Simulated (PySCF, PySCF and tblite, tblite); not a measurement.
# (E)-crotonaldehyde (C₄H₆O): conformers and averaged spectra

Which conformers does (E)-crotonaldehyde (C₄H₆O) (`C/C=C/C=O`) populate, and what do their averaged NMR parameters look like?

Programs: PySCF 2.14.0 with density-fitted response routines of our own, and tblite 0.8.0. All values are computed, except where a source is named. Atoms count from 0 throughout.

### 1 The starting structure

11 atoms, charge 0, multiplicity 1; geometry from: MMFF94s geometry.

Bonds of the start (Å): C0–C1 1.48, C0–H5 1.10, C0–H6 1.10, C0–H7 1.10, C1–C2 1.34, C1–H8 1.10, C2–C3 1.46, C2–H9 1.09, C3–H10 1.11, C3–O4 1.21.

### 2 GFN2-xTB relaxation, conformer 1

Job settings and geometry (Å):

```
{"job": {"xc": "GFN2-xTB", "basis": "xTB", "kind": "relax"}, "charge": 0, "multiplicity": 1}
C     -1.745200     0.105100     0.088500
C     -0.329300    -0.258400     0.310400
C      0.704000     0.262200    -0.367800
C      2.085100    -0.136500    -0.102400
O      3.024800     0.329600    -0.710800
H     -2.332700    -0.780100    -0.197200
H     -1.864400     0.857900    -0.707000
H     -2.178900     0.522500     1.012000
H     -0.139000    -1.005900     1.098100
H      0.557300     1.003700    -1.148400
H      2.223800    -0.897400     0.698700
```

Launch:

```bash
$ OMP_NUM_THREADS=1 python ens_run.py task.json out
```

One launch serves the whole session.

The program printed:

```text
step      E/eV     max force
  0    -425.45106    0.658
  1    -425.46799    0.560
  2    -425.47519    0.339
  3    -425.47875    0.163
  4    -425.47964    0.138
  5    -425.48015    0.058
  6    -425.48073    0.072
  7    -425.48099    0.044
  8    -425.48113    0.030
  9    -425.48113    0.030
 10    -425.48119    0.022
 11    -425.48130    0.029
 12    -425.48134    0.026
 13    -425.48142    0.026
 14    -425.48151    0.032
 15    -425.48159    0.038
 16    -425.48166    0.026
 17    -425.48171    0.018
 18    -425.48174    0.012
 19    -425.48176    0.012
 20    -425.48178    0.016
 21    -425.48180    0.015
 22    -425.48183    0.013
 23    -425.48185    0.010
 24    -425.48186    0.010
 25    -425.48188    0.009
 26    -425.48189    0.008
 27    -425.48189    0.006
 28    -425.48190    0.006
 29    -425.48190    0.006
 30    -425.48190    0.004
 31    -425.48191    0.004
```

Hardware: 1 thread of Arm Neoverse V1, shared host.

The energy fell by 0.031 eV, and the atoms moved 0.02 Å (root mean square).

GFN2-xTB relaxation, conformer 2:

Job settings and geometry (Å):

```
{"job": {"xc": "GFN2-xTB", "basis": "xTB", "kind": "relax"}, "charge": 0, "multiplicity": 1}
C     -1.742000    -0.090000     0.183300
C     -0.337800     0.381100     0.112900
C      0.712200    -0.422600    -0.176000
C      2.084600     0.122500    -0.229200
O      2.371500     1.280300     0.017500
H     -2.160700     0.083200     1.183500
H     -1.846400    -1.149800    -0.049800
H     -2.351500     0.478200    -0.528900
H     -0.154700     1.426700     0.342200
H      0.580000    -1.472800    -0.399500
H      2.850400    -0.634200    -0.482000
```

The program printed:

```text
step      E/eV     max force
  0    -425.43364    1.016
  1    -425.45091    0.895
  2    -425.46130    0.226
  3    -425.46448    0.270
  4    -425.46588    0.166
  5    -425.46627    0.047
  6    -425.46660    0.080
  7    -425.46678    0.051
  8    -425.46684    0.020
  9    -425.46684    0.020
 10    -425.46686    0.018
 11    -425.46689    0.018
 12    -425.46690    0.012
 13    -425.46691    0.009
 14    -425.46692    0.007
 15    -425.46692    0.007
 16    -425.46693    0.007
 17    -425.46693    0.005
 18    -425.46693    0.005
 19    -425.46694    0.005
 20    -425.46694    0.006
 21    -425.46695    0.006
 22    -425.46695    0.006
 23    -425.46695    0.005
 24    -425.46696    0.005
 25    -425.46696    0.004
 26    -425.46696    0.003
```

Relaxing gained 0.033 eV and moved the atoms by 0.02 Å on average (rms).

### 3 Shieldings, conformer 1: PBE0/pcSseg-1 in chloroform

Job settings and geometry (Å):

```
{"job": {"xc": "PBE0", "basis": "pcSseg-1", "solvent": "chloroform", "kind": "nmr", "pop": true}, "charge": 0, "multiplicity": 1}
C     -1.749710     0.108251     0.088914
C     -0.325999    -0.249189     0.303917
C      0.702870     0.265174    -0.370966
C      2.081254    -0.126644    -0.112564
O      3.047486     0.305217    -0.689771
H     -2.320486    -0.781632    -0.176471
H     -1.858284     0.849273    -0.698338
H     -2.176979     0.501504     1.011376
H     -0.137102    -0.986928     1.075265
H      0.553673     1.003361    -1.146925
H      2.188701    -0.885717     0.689599
```

The program printed:

```text
coarse grid: 9152 points
cycle   1  E = -230.7931517800  dE =  6.389e-01  |g| = 7.356e-01  |ddm| = 2.893e+00
cycle   2  E = -230.5191320355  dE =  2.740e-01  |g| = 1.399e+00  |ddm| = 2.126e+00
cycle   3  E = -230.8967103441  dE = -3.776e-01  |g| = 1.263e-01  |ddm| = 1.629e+00
cycle   4  E = -230.9003880009  dE = -3.678e-03  |g| = 4.285e-02  |ddm| = 1.412e-01
cycle   5  E = -230.9008279944  dE = -4.400e-04  |g| = 9.269e-03  |ddm| = 4.365e-02
cycle   6  E = -230.9008459640  dE = -1.797e-05  |g| = 3.743e-03  |ddm| = 8.526e-03
cycle   7  E = -230.9008490021  dE = -3.038e-06  |g| = 1.241e-03  |ddm| = 3.932e-03
final grid: 88272 points
cycle   8  E = -230.9415481295  dE = -8.474e-06  |g| = 1.167e-02  |ddm| = 2.323e-02
cycle   9  E = -230.9414857666  dE =  6.236e-05  |g| = 2.167e-02  |ddm| = 2.620e-02
cycle  10  E = -230.9415750556  dE = -8.929e-05  |g| = 1.730e-03  |ddm| = 1.804e-02
cycle  11  E = -230.9415757082  dE = -6.527e-07  |g| = 1.209e-04  |ddm| = 1.306e-03
cycle  12  E = -230.9415757108  dE = -2.536e-09  |g| = 6.393e-05  |ddm| = 1.695e-04
cycle  13  E = -230.9415757117  dE = -9.105e-10  |g| = 1.257e-05  |ddm| = 4.966e-05
converged SCF energy = -230.9415757117

GIAO shielding tensors (ppm)
atom      isotropic    diamagn.    paramagn.     s11        s22        s33       span
  0 C      163.392     248.114     -84.722    147.577    160.554    182.045     34.468
  1 C       18.080     257.765    -239.685   -105.845     -6.341    166.426    272.272
  2 C       46.403     256.020    -209.617    -45.245     57.095    127.358    172.604
  3 C      -13.256     248.700    -261.956    -93.888    -32.315     86.437    180.325
  4 O     -301.594     397.457    -699.051   -901.368   -361.169    357.754   1259.122
  5 H       29.341      28.301       1.041     25.921     27.066     35.038      9.117
  6 H       29.468      29.958      -0.490     25.803     28.638     33.962      8.160
  7 H       29.340      28.304       1.037     25.923     27.058     35.040      9.116
  8 H       24.440      32.377      -7.937     21.731     24.246     27.344      5.613
  9 H       25.337      32.732      -7.395     22.161     24.668     29.181      7.019
 10 H       22.039      28.601      -6.562     20.680     21.239     24.198      3.519
```

Wall time 10 s (1 thread of Arm Neoverse V1, shared host); peak memory 0.57 GiB.

This run: HOMO -7.45 eV, LUMO -1.52 eV; dipole 5.03 D.

Orbitals, density, ELF and potential are computed afterwards from the orbital file.

Frontier orbitals at PBE0/pcSseg-1, with the share of their density that lies nearest to each atom:

```csv
orbital,energy (eV),lies on
HOMO,-7.45,O4 66 %; H10 15 %; C2 9 %
LUMO,-1.52,"C1, C3 about 26 % each; O4 21 %; C2 10 %"
```

ELF in a plane through or near 9 of the atoms.

Ten even steps from '0' (0.00) to '9' (1.00):
```
0000000000000000000000000000
0000000000000000000000000000
0000000000000000000000000000
0000000000000121000000000000
0000000475002999300000000000
0000004999406999600000000000
0000003999706999600000000000
0000000899703898412310000000
0001321487514411755631000000
0004787633866723932641000000
0015898821942875826531000000
0015884574722552577720000000
0003788851389730599960000000
0001478840499970599981000000
0000136620599970199960000000
0000001100399940047400000000
0000000000024200000000000000
0000000000000000000000000000
0000000000000000000000000000
0000000000000000000000000000
```
The map spans 11.4 Å across and 8.2 Å up, centred on the molecule. Atoms in the plane (x, y in Å): C0 (1.8, -0.1), C1 (0.3, 0.4), C2 (-0.7, -0.4), C3 (-2.1, 0.1), O4 (-3.1, -0.6), H6 (1.8, -1.2), H8 (0.2, 1.5), H9 (-0.6, -1.5), H10 (-2.2, 1.2).

log10 of the density (e/Å³) in the same plane.

Ten even steps from ' ' (-4.0) to '@' (1.5):
```
                                                        
                                                        
                ..................                      
            ..::::::::::::------::..                    
        ....::--====----========--::::....              
        ..::--==++++====++******++------::::..          
      ..::--==++****++==++######++======----::..        
      ::----++**####**++**######**++++++==--::::        
    ::--==++++**####******##%%%%######**++==--::..      
  ..--==++**####%%@@########%%%%####%%##**==--::..      
  ..--==**##%%%%%%%%####%%########%%@@##**==--::..      
  ..--++**##@@%%######%%@@##******####**++==--::..      
  ..--==**##%%%%******######**++**####**++==::..        
    ::==++******++++++####**++==++******==--::..        
    ..::====++++====++****++++====++++====::..          
      ..::----------====++====----------::..            
          ..........::------::::..::::....              
                    ..........                          
                                                        
                                                        
```
The map spans 11.4 Å across and 8.2 Å up, centred on the molecule. Atoms in the plane (x, y in Å): C0 (1.8, -0.1), C1 (0.3, 0.4), C2 (-0.7, -0.4), C3 (-2.1, 0.1), O4 (-3.1, -0.6), H6 (1.8, -1.2), H8 (0.2, 1.5), H9 (-0.6, -1.5), H10 (-2.2, 1.2).

On the surface of density 0.002 e/bohr³ the electrostatic potential runs from -2.12 V near O4 to 1.37 V near H8.

### 4 Shieldings, conformer 2: PBE0/pcSseg-1 in chloroform

Job settings and geometry (Å):

```
{"job": {"xc": "PBE0", "basis": "pcSseg-1", "solvent": "chloroform", "kind": "nmr", "pop": false}, "charge": 0, "multiplicity": 1}
C     -1.747676    -0.090160     0.181443
C     -0.337475     0.360273     0.118972
C      0.710475    -0.412226    -0.178641
C      2.067861     0.125229    -0.215781
O      2.375053     1.270020     0.010221
H     -2.151250     0.095671     1.176721
H     -1.839620    -1.148541    -0.049724
H     -2.350917     0.484044    -0.521664
H     -0.152606     1.405780     0.334505
H      0.591290    -1.462775    -0.402754
H      2.840291    -0.624645    -0.479261
```

The program printed:

```text
coarse grid: 9152 points
cycle   1  E = -230.7903796161  dE =  6.386e-01  |g| = 7.397e-01  |ddm| = 2.894e+00
cycle   2  E = -230.5081693662  dE =  2.822e-01  |g| = 1.415e+00  |ddm| = 2.238e+00
cycle   3  E = -230.8951198284  dE = -3.870e-01  |g| = 1.273e-01  |ddm| = 1.706e+00
cycle   4  E = -230.8987990608  dE = -3.679e-03  |g| = 4.319e-02  |ddm| = 1.422e-01
cycle   5  E = -230.8992470789  dE = -4.480e-04  |g| = 7.493e-03  |ddm| = 4.290e-02
cycle   6  E = -230.8992587326  dE = -1.165e-05  |g| = 2.601e-03  |ddm| = 6.183e-03
cycle   7  E = -230.8992601352  dE = -1.403e-06  |g| = 5.786e-04  |ddm| = 3.276e-03
final grid: 88272 points
cycle   8  E = -230.9387492616  dE = -1.094e-05  |g| = 1.090e-02  |ddm| = 2.231e-02
cycle   9  E = -230.9386973074  dE =  5.195e-05  |g| = 1.989e-02  |ddm| = 2.494e-02
cycle  10  E = -230.9387730606  dE = -7.575e-05  |g| = 1.794e-03  |ddm| = 1.745e-02
cycle  11  E = -230.9387737463  dE = -6.857e-07  |g| = 1.633e-04  |ddm| = 1.432e-03
cycle  12  E = -230.9387737495  dE = -3.242e-09  |g| = 1.197e-04  |ddm| = 2.431e-04
cycle  13  E = -230.9387737531  dE = -3.559e-09  |g| = 2.252e-05  |ddm| = 9.548e-05
cycle  14  E = -230.9387737532  dE = -1.160e-10  |g| = 4.452e-06  |ddm| = 1.860e-05
converged SCF energy = -230.9387737532

GIAO shielding tensors (ppm)
atom      isotropic    diamagn.    paramagn.     s11        s22        s33       span
  0 C      164.293     248.346     -84.053    147.367    161.340    184.172     36.805
  1 C       27.475     257.463    -229.988    -89.059     -4.863    176.348    265.406
  2 C       52.307     258.996    -206.689    -55.327     81.402    130.845    186.172
  3 C       -8.919     244.651    -253.570    -94.863    -32.829    100.935    195.797
  4 O     -276.382     403.245    -679.627   -852.099   -372.171    395.123   1247.223
  5 H       29.387      28.467       0.920     25.839     27.140     35.181      9.342
  6 H       29.603      30.123      -0.520     25.793     28.820     34.196      8.404
  7 H       29.386      28.463       0.923     25.836     27.146     35.177      9.341
  8 H       24.028      32.784      -8.756     21.981     22.549     27.553      5.572
  9 H       25.134      33.305      -8.171     20.983     25.386     29.034      8.051
 10 H       21.993      26.605      -4.611     20.098     22.027     23.856      3.758
```

Wall time 6.2 s (1 thread of Arm Neoverse V1, shared host); peak memory 0.59 GiB.

This run: HOMO -7.45 eV, LUMO -1.68 eV; dipole 3.93 D.

### 5 Couplings, conformer 1: B3LYP/pcJ-1

Job settings and geometry (Å):

```
{"job": {"xc": "B3LYP", "basis": "pcJ-1", "kind": "j"}, "charge": 0, "multiplicity": 1}
C     -1.749710     0.108251     0.088914
C     -0.325999    -0.249189     0.303917
C      0.702870     0.265174    -0.370966
C      2.081254    -0.126644    -0.112564
O      3.047486     0.305217    -0.689771
H     -2.320486    -0.781632    -0.176471
H     -1.858284     0.849273    -0.698338
H     -2.176979     0.501504     1.011376
H     -0.137102    -0.986928     1.075265
H      0.553673     1.003361    -1.146925
H      2.188701    -0.885717     0.689599
```

The program printed:

```text
coarse grid: 9152 points
cycle   1  E = -231.0593035126  dE =  6.088e-01  |g| = 8.305e-01  |ddm| = 2.704e+00
cycle   2  E = -230.4790241752  dE =  5.803e-01  |g| = 1.867e+00  |ddm| = 3.093e+00
cycle   3  E = -231.1877309043  dE = -7.087e-01  |g| = 1.988e-01  |ddm| = 2.600e+00
cycle   4  E = -231.1959097545  dE = -8.179e-03  |g| = 9.472e-02  |ddm| = 2.452e-01
cycle   5  E = -231.1979575872  dE = -2.048e-03  |g| = 2.970e-02  |ddm| = 8.954e-02
cycle   6  E = -231.1981487582  dE = -1.912e-04  |g| = 9.788e-03  |ddm| = 2.562e-02
cycle   7  E = -231.1981722392  dE = -2.348e-05  |g| = 2.311e-03  |ddm| = 9.110e-03
cycle   8  E = -231.1981733505  dE = -1.111e-06  |g| = 6.010e-04  |ddm| = 2.916e-03
final grid: 88272 points
cycle   9  E = -231.2494394675  dE = -1.062e-04  |g| = 6.512e-03  |ddm| = 1.842e-02
cycle  10  E = -231.2494210089  dE =  1.846e-05  |g| = 1.140e-02  |ddm| = 1.214e-02
cycle  11  E = -231.2494471955  dE = -2.619e-05  |g| = 2.408e-03  |ddm| = 1.007e-02
cycle  12  E = -231.2494482975  dE = -1.102e-06  |g| = 3.844e-04  |ddm| = 2.232e-03
cycle  13  E = -231.2494483275  dE = -3.005e-08  |g| = 1.088e-04  |ddm| = 3.106e-04
cycle  14  E = -231.2494483304  dE = -2.846e-09  |g| = 3.129e-05  |ddm| = 1.121e-04
cycle  15  E = -231.2494483306  dE = -1.806e-10  |g| = 1.377e-05  |ddm| = 2.900e-05
converged SCF energy = -231.2494483306

Indirect spin-spin couplings (Hz)
  i      j    bonds     total        FC       PSO       DSO        SD
  0 C    1 C    1     43.438    45.039    -1.767     0.166         -
  0 C    2 C    2      1.298     1.748    -0.405    -0.045         -
  0 C    3 C    3      7.395     7.305     0.147    -0.057         -
  0 C    5 H    1    132.293   130.438     1.280     0.574         -
  0 C    6 H    1    136.266   134.571     1.100     0.595         -
  0 C    7 H    1    132.240   130.384     1.281     0.575         -
  0 C    8 H    2      4.571     4.813     0.106    -0.348         -
  0 C    9 H    3      7.462     7.624    -0.116    -0.046         -
  1 C    2 C    1     75.562    85.159    -9.783     0.187         -
  1 C    3 C    2      4.766     4.732     0.038    -0.005         -
  1 C    4 O    3     -1.809    -1.903     0.034     0.060         -
  1 C    5 H    2     -8.244    -8.153     0.113    -0.203         -
  1 C    6 H    2     -4.818    -4.338    -0.239    -0.241         -
  1 C    7 H    2     -8.273    -8.185     0.114    -0.203         -
  1 C    8 H    1    156.338   155.680    -0.133     0.791         -
  1 C    9 H    2      1.450     3.242    -1.330    -0.462         -
  1 C   10 H    3      1.620     1.857    -0.301     0.064         -
  2 C    3 C    1     59.061    61.753    -2.942     0.251         -
  2 C    4 O    2     -2.468    -2.657     0.143     0.046         -
  2 C    5 H    3      6.735     6.845     0.260    -0.370         -
  2 C    6 H    3      6.199     6.562    -0.412     0.049         -
  2 C    7 H    3      6.715     6.826     0.258    -0.369         -
  2 C    8 H    2      0.277     2.167    -1.465    -0.425         -
  2 C    9 H    1    162.756   161.761     0.100     0.895         -
  2 C   10 H    2     28.972    29.536    -0.350    -0.214         -
  3 C    4 O    1     32.218    11.934    20.328    -0.045         -
  3 C    5 H    4     -2.158    -2.122     0.172    -0.209         -
  3 C    6 H    4     -0.373    -0.415     0.234    -0.192         -
  3 C    7 H    4     -2.176    -2.139     0.171    -0.208         -
  3 C    8 H    3      9.588     9.644    -0.196     0.141         -
  3 C    9 H    2      1.921     2.445    -0.312    -0.212         -
  3 C   10 H    1    169.389   169.313    -0.961     1.036         -
  4 O    5 H    5     -0.939    -1.061    -0.017     0.139         -
  4 O    7 H    5     -0.945    -1.067    -0.016     0.139         -
  4 O    8 H    4      0.432     0.660    -0.429     0.200         -
  4 O    9 H    3     -1.069    -1.366     0.220     0.078         -
  4 O   10 H    2     -4.010    -7.488     3.063     0.415         -
  5 H    6 H    2    -13.227   -13.284     2.934    -2.877         -
  5 H    7 H    2    -22.474   -22.576     2.870    -2.769         -
  5 H    8 H    3      4.800     4.899     0.669    -0.768         -
  5 H    9 H    4     -2.869    -2.736     1.091    -1.224         -
  6 H    7 H    2    -13.264   -13.322     2.934    -2.876         -
  6 H    8 H    3     13.696    13.874     2.848    -3.026         -
  6 H    9 H    4     -0.495    -0.509    -1.463     1.477         -
  6 H   10 H    5      0.160     0.235     1.073    -1.148         -
  7 H    8 H    3      4.773     4.873     0.673    -0.773         -
  7 H    9 H    4     -2.888    -2.756     1.085    -1.218         -
  8 H    9 H    3     16.020    16.560     2.735    -3.276         -
  8 H   10 H    4     -0.261    -0.339    -1.683     1.760         -
  9 H   10 H    3      7.965     8.146     2.799    -2.980         -
```

It took 14 s on 1 thread of Arm Neoverse V1, shared host; peak memory 0.82 GiB.

In short: HOMO -7.08 eV, LUMO -1.79 eV; dipole 4.09 D.

(Part 1 of 2 ends here.)
